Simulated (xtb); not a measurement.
ClNa, triplet, at the geometry of the source list (GFN-xTB shapes and energies of metal compounds can be far from the true ones) (a higher spin typed on purpose: for a closed-shell molecule this is an excited state).

Here is a job for xtb.
```
$ xtb mol.xyz --gfn 2 --uhf 2 --grad --json

# file mol.xyz
2

Na    -0.68920000    -0.60870000    -0.64730000
Cl     0.68920000     0.60870000     0.64730000
```

What does this run give for the dipole moment, partial charges in atom order, total energy?


The dipole moment is 5.59 D. The partial charges in atom order is Na1 -0.02, Cl2 0.02 and the total energy is -4.6279 Eh.
